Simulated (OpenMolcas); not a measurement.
# CASSCF(8,7)/6-31G run of CH4Si (SMILES [CH][SiH3])

We compute a structure relaxation of CH4Si. 

The results are computed with OpenMolcas 26.06.

## Step 1: The structure to begin with

CH4Si: 6 atoms, total charge 0, spin state triplet. SMILES: `[CH][SiH3]`. The coordinates come from a GFN2-xTB relaxation. The run starts from this shape.

Bond lengths: C1–Si2 1.808 Å, C1–H3 1.070 Å, Si2–H4 1.473 Å, Si2–H5 1.473 Å, Si2–H6 1.464 Å. Angles: C1–Si2–H4 110.4°, C1–Si2–H5 110.4°, C1–Si2–H6 109.0°, Si2–C1–H3 147.9°, H4–Si2–H5 108.7°, H4–Si2–H6 109.2°, H5–Si2–H6 109.2°.

## Step 2: A structure relaxation at CASSCF(8,7)/6-31G

The input, step4.input:

```
>>> EXPORT MOLCAS_PRINT=2

&GATEWAY
 Coord
 6
 angstrom
 C        0.667310      -0.852170       0.734600
 Si      -0.258900       0.404300      -0.178590
 H        1.137890      -1.813490       0.730980
 H       -1.544120      -0.143200      -0.644620
 H        0.511450       0.860970      -1.347520
 H       -0.513620       1.543590       0.705170
 Basis
 6-31G
 Group
 NoSym
>>> COPY $CurrDir/step2.RasOrb $Project.RasOrb
>>> EXPORT MOLCAS_MAXITER=40
>>> Do While

&SEWARD

&RASSCF
 FileOrb
 $Project.RasOrb
 Spin
 3
 Nactel
 8 0 0
 Inactive
 8
 Ras2
 7
 OrbListing
 Nothing

&SLAPAF
>>> EndDo
```

Run with:

```
$ export MOLCAS_MEM=1860
$ pymolcas step4.input > step4.log
```

The log of the run:

```text
--- Start Module: gateway ---
[...]
--- Stop Module: gateway /rc=_RC_ALL_IS_WELL_ ---
[...]
      Basis functions           30
[...]
      Number of active orbitals                  7
[...]
      Spin quantum number                      1.0
[...]
      Active orbitals                            7
[...]
      Number of CSFs                           588
[...]
      Number of root(s) required                 1
[...]
      Convergence after  5 iterations
[...]
      printout of CI-coefficients larger than  0.05 for root  1
      energy=    -328.981058
      conf/sym  1111111     Coeff  Weight
             1  222uu00  -0.98606 0.97232
           152  202uu20   0.06254 0.00391
      Natural orbitals and occupation numbers for root  1
      sym 1:   1.999482   1.976934   1.979010   0.999813   1.000403   0.026134   0.018224
      ************************************************************************************************************************
      *                                                    Final results                                                     *
[...]
::    RASSCF root number  1 Total energy:   -328.98105768
[...]
 *              Molecular gradients               *
 **************************************************
  Irreducible representation: a
 ------------------------------------------------------------------------------------------
                              X                       Y                       Z
 ------------------------------------------------------------------------------------------
  C1               -1.29331482471424E-02    1.22592820674767E-02   -2.04001044947573E-02
  SI2               1.31744929848820E-02   -1.64677640830782E-02    1.48297564746884E-02
  H3               -6.95302169716827E-03    1.44866884320294E-02    4.58268461838773E-04
  H4                7.83190319874993E-03    1.98091312260940E-03    3.30188234337903E-03
  H5               -3.50628567024147E-03   -3.57630983920920E-03    7.20239199081352E-03
  H6                2.38605943092451E-03   -8.68280969983237E-03   -5.39219477596142E-03
 ------------------------------------------------------------------------------------------
[...]
--- Start Module: slapaf ---
[...]
 Geometry is converged in  11 iterations to a Minimum Structure
*****************************************************************************************************************
*****************************************************************************************************************
++ Geometry section
********************************************************************************
  Geometrical information of the final structure
********************************************************************************
  NOTE: on convergence the final predicted structure will be printed here.
  This is not identical to the structure printed in the head of the output.
 *********************************************************
[...]
--- Stop Module: slapaf /rc=_RC_INVOKED_OTHER_MODULE_ ---
--- Start Module: last_energy ---
[...]
      Convergence after  5 iterations
[...]
      Natural orbitals and occupation numbers for root  1
      sym 1:   1.999559   1.973334   1.976923   0.999709   1.000330   0.028579   0.021565
      ************************************************************************************************************************
      *                                                    Final results                                                     *
[...]
::    RASSCF root number  1 Total energy:   -328.98529325
[...]
      Total electronic charge=   24.000000
      Total            charge=   -0.000000
[...]
      Dipole Moment (debye):
      Origin of the operator (angstrom)=    0.0114    0.0388    0.0886
                   X=  4.7305E-02               Y= -3.5439E-01               Z= -3.6819E-01           Total=  5.1321E-01
      Quadrupole Moment (debye*angstrom):
[...]
--- Stop Module: last_energy /rc=_RC_ALL_IS_WELL_ ---
[...]
```

Run time: 20 s. Hardware: 1 thread of Arm Neoverse V2, shared host; peak memory 0.37 GiB.

The path in brief:

```tsv
step	energy from the first frame kept (eV)	largest force (eV/Å)
0	0.0000	1.3929
1	-0.0733	1.2319
2	-0.0979	0.5310
3	-0.1124	0.2053
4	-0.1134	0.1064
5	-0.1147	0.1116
6	-0.1152	0.0318
7	-0.1152	0.0134
8	-0.1152	0.0078
9	-0.1152	0.0049
10	-0.1153	0.0021
```

After the run. Bond lengths: C1–Si2 1.902 Å, C1–H3 1.096 Å, Si2–H4 1.494 Å, Si2–H5 1.494 Å, Si2–H6 1.490 Å. Angles: C1–Si2–H4 110.7°, C1–Si2–H5 110.7°, C1–Si2–H6 108.9°, Si2–C1–H3 142.0°, H4–Si2–H5 108.5°, H4–Si2–H6 109.0°, H5–Si2–H6 109.0°.

## Step 3: What came out

At CASSCF(8,7)/6-31G:

```
                      quantity          value
       total energy at the end  -328.98529 Eh
dipole moment (CASSCF density)         0.51 D
```

At the final geometry: Bond lengths: C1–Si2 1.902 Å, C1–H3 1.096 Å, Si2–H4 1.494 Å, Si2–H5 1.494 Å, Si2–H6 1.490 Å. Angles: C1–Si2–H4 110.7°, C1–Si2–H5 110.7°, C1–Si2–H6 108.9°, Si2–C1–H3 142.0°, H4–Si2–H5 108.5°, H4–Si2–H6 109.0°, H5–Si2–H6 109.0°. The optimisation took 10 steps and changed the energy by -0.115 eV. Mulliken charges run from -0.46 on C1 to +0.87 on Si2; they depend strongly on the basis.
